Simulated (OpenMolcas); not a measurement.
# [CH3]− (SMILES [CH3-]), step by step

Aim: a single-point energy (singlet [CH3]−, HF/ANO-XS-MB), then a single-point energy (singlet [CH3]−, CASSCF(8,7)/ANO-XS-VDZ), then a single-point energy (singlet [CH3]−, CASPT2(8,7)/ANO-XS-VDZ), then a single-point energy (triplet [CH3]−, CASPT2(8,7)/ANO-XS-VDZ) of CH3. 

Program for the calculation: OpenMolcas 26.06.

**1. The system as given**

[CH3]−: 4 atoms, total charge -1, spin state singlet. SMILES: `[CH3-]`. The coordinates come from a PBE0-D4/def2-TZVPD relaxation.

Bond lengths: C1–H2 1.111 Å, C1–H3 1.111 Å, C1–H4 1.111 Å. Angles: H2–C1–H3 104.7°, H2–C1–H4 104.7°, H3–C1–H4 104.7°.

**2. The energy at HF/ANO-XS-MB (DKH2) (run 1)**

The input, step1.input:

```
* CH3 Hartree-Fock
>>> EXPORT MOLCAS_PRINT=2
&GATEWAY
Coord
4
bohr
C     -0.27656142    -0.29341778     0.49361536
H      0.25426265     1.70094248     0.87919508
H     -1.48020358    -0.20286210    -1.22420238
H      1.50250234    -1.20466261    -0.14864586
Basis=ANO-XS-MB
Group=NoSym
&SEWARD
Relativistic=R02E00
&SCF
Charge=-1
PrOrbitals=0
```

Run with:

```sh
$ export MOLCAS_MEM=1860
$ pymolcas step1.input > step1.log
```

The program printed:

```text
--- Start Module: gateway ---
[...]
--- Stop Module: gateway /rc=_RC_ALL_IS_WELL_ ---
--- Start Module: seward ---
[...]
      Basis functions            8
--- Stop Module: seward /rc=_RC_ALL_IS_WELL_ ---
--- Start Module: scf ---
[...]
       Convergence after   9 Iterations
[...]
::    Total SCF energy                                -39.4158467142
[...]
      Total spin, S                                     0.0000000000
[...]
      Total electronic charge=   10.000000
      Total            charge=   -1.000000
[...]
      Dipole Moment (debye):
      Origin of the operator (angstrom)=   -0.1071   -0.1136    0.1911
                   X=  6.7701E-01               Y=  7.1831E-01               Z= -1.2084E+00           Total=  1.5603E+00
      Center of Charge (angstrom)
[...]
--- Stop Module: scf /rc=_RC_ALL_IS_WELL_ ---
[...]
```

Wall time 1.8 s (1 thread of Arm Neoverse V1, shared host); peak memory 0.37 GiB.

**3. The energy at CASSCF(8,7)/ANO-XS-VDZ (DKH2, RICD fitting) (run 2)**

The input, step2.input:

```
&GATEWAY
 COORD
 4
 bohr
 C     -0.27656142    -0.29341778     0.49361536
 H      0.25426265     1.70094248     0.87919508
 H     -1.48020358    -0.20286210    -1.22420238
 H      1.50250234    -1.20466261    -0.14864586
 BASIS
 ANO-XS-MB
 GROUP
 NoSym

&SEWARD
 RELATIVISTIC
 R02E00

&RASSCF
 FILEORB
 $CurrDir/step1.ScfOrb
 SPIN
 1
 NACTEL
 8 0 0
 INACTIVE
 1
 RAS2
 7
 ORBLISTING
 Nothing
>>> COPY $Project.RunFile RUNFIL1
>>> COPY $Project.RasOrb INPORB

&GATEWAY
 COORD
 4
 bohr
 C     -0.27656142    -0.29341778     0.49361536
 H      0.25426265     1.70094248     0.87919508
 H     -1.48020358    -0.20286210    -1.22420238
 H      1.50250234    -1.20466261    -0.14864586
 BASIS
 ANO-XS-VDZ
 GROUP
 NoSym
 RICD

&SEWARD
 RELATIVISTIC
 R02E00
>>> COPY $Project.RunFile RUNFIL2

&EXPBAS

&RASSCF
 FILEORB
 $Project.ExpOrb
 SPIN
 1
 NACTEL
 8 0 0
 INACTIVE
 1
 RAS2
 7
 ORBLISTING
 Nothing
 ORBAPPEAR
 Compact
```

Run with:

```sh
$ export MOLCAS_MEM=1860
$ pymolcas step2.input > step2.log
```

The program printed:

```text
[...]
      Basis functions            8
[...]
      Number of active orbitals                  7
[...]
      Spin quantum number                      0.0
[...]
      Active orbitals                            7
[...]
      Number of CSFs                           490
[...]
      Number of root(s) required                 1
[...]
      Convergence after  6 iterations
[...]
      printout of CI-coefficients larger than  0.05 for root  1
      energy=     -39.464721
      conf/sym  1111111     Coeff  Weight
             1  2222000   0.98432 0.96889
            74  2202020  -0.06496 0.00422
           112  u2d2ud0  -0.05762 0.00332
           145  2022002  -0.06495 0.00422
           157  ud22u0d  -0.05763 0.00332
           171  0222200  -0.05397 0.00291
      Natural orbitals and occupation numbers for root  1
      sym 1:   1.985209   1.978974   1.978974   1.993927   0.020359   0.021279   0.021278
      ************************************************************************************************************************
      *                                                    Final results                                                     *
[...]
::    RASSCF root number  1 Total energy:    -39.46472079
[...]
      Basis functions           15
[...]
      Convergence after 15 iterations
[...]
      Natural orbitals and occupation numbers for root  1
      sym 1:   1.981926   1.977187   1.977187   1.996352   0.021900   0.022724   0.022724
      ************************************************************************************************************************
      *                                                    Final results                                                     *
[...]
::    RASSCF root number  1 Total energy:    -39.53245667
[...]
      Total electronic charge=   10.000000
      Total            charge=   -1.000000
[...]
```

Run time: 4.2 s. Hardware: 1 thread of Arm Neoverse V1, shared host; peak memory 0.37 GiB.

Run 3 isn't shown in full; the table further down has it.

**4. The triplet: a single-point energy at CASPT2(8,7)/ANO-XS-VDZ (DKH2, RICD fitting, ipea shift 0.25 Eh, pt2 variant SS) (run 4)**

The input, step4.input:

```
&GATEWAY
COORD
4
angstrom
C       -0.146350      -0.155270       0.261210
H        0.134550       0.900100       0.465250
H       -0.783290      -0.107350      -0.647820
H        0.795090      -0.637480      -0.078660
BASIS = ANO-XS-VDZ
GROUP = NoSym
RICD
&SEWARD
RELATIVISTIC = R02E00
&RASSCF
FILEORB = $CurrDir/step2.RasOrb
SPIN = 3
NACTEL = 8 0 0
INACTIVE = 1
RAS2 = 7
ORBLISTING = Nothing
ORBAPPEAR = Compact
&CASPT2
IMAGINARY = 0.2
```

Run with:

```sh
$ export MOLCAS_MEM=1860
$ pymolcas step4.input > step4.log
```

The program printed:

```text
--- Start Module: gateway ---
[...]
--- Stop Module: gateway /rc=_RC_ALL_IS_WELL_ ---
[...]
      Basis functions           15
[...]
--- Start Module: rasscf ---
[...]
      Number of active orbitals                  7
[...]
      Spin quantum number                      1.0
[...]
      Active orbitals                            7
[...]
      Number of CSFs                           588
[...]
      Number of root(s) required                 1
[...]
      Convergence after 36 iterations
[...]
      printout of CI-coefficients larger than  0.05 for root  1
      energy=     -39.358467
      conf/sym  1111111     Coeff  Weight
             1  222uu00  -0.98585 0.97190
           125  220uu20   0.07599 0.00577
           158  202uu02   0.07618 0.00580
      Natural orbitals and occupation numbers for root  1
      sym 1:   1.993879   1.977531   1.977596   1.002690   0.999644   0.024309   0.024352
      ************************************************************************************************************************
      *                                                    Final results                                                     *
[...]
::    RASSCF root number  1 Total energy:    -39.35846742
[...]
      Total electronic charge=   10.000000
      Total            charge=   -1.000000
[...]
      Dipole Moment (debye):
      Origin of the operator (angstrom)=   -0.1071   -0.1136    0.1911
                   X= -4.5718E-01               Y= -4.7701E-01               Z=  8.0408E-01           Total=  1.0407E+00
      Center of Charge (angstrom)
[...]
--- Stop Module: rasscf /rc=_RC_ALL_IS_WELL_ ---
[...]
--- Start Module: caspt2 ---
[...]
      E2 (Variational):          -0.0568098312
      Total energy:             -39.4152772510
[...]
      Reference weight:           0.97679
[...]
::    CASPT2 Root  1     Total energy:    -39.41527725
[...]
```

It took 3.9 s on 1 thread of Arm Neoverse V1, shared host; peak memory 0.082 GiB.

**5. All runs side by side**

```
run                                                                            level  integral approximation   active rule  partner  energy (Eh)  wall time
  1                                                              HF/ANO-XS-MB (DKH2)                    none             –     base   -39.415847      1.8 s
  2                                      CASSCF(8,7)/ANO-XS-VDZ (DKH2, RICD fitting)                    RICD  full valence     base   -39.532457      4.2 s
  3  CASPT2(8,7)/ANO-XS-VDZ (DKH2, RICD fitting, ipea shift 0.25 Eh, pt2 variant SS)                    RICD  full valence     base   -39.579157      2.2 s
  4  CASPT2(8,7)/ANO-XS-VDZ (DKH2, RICD fitting, ipea shift 0.25 Eh, pt2 variant SS)                    RICD  full valence  triplet            –      3.9 s
```

**6. What came out**

```
                                   quantity         value
run 3, CASPT2(8,7)/ANO-XS-VDZ: total energy  -39.57916 Eh
```

In words: In run 1 the basis is minimal, so the values are rough. All runs together took 12 s, the longest 4.2 s. 1 of the 4 runs ended normally but are set aside, since settings or state are in doubt.
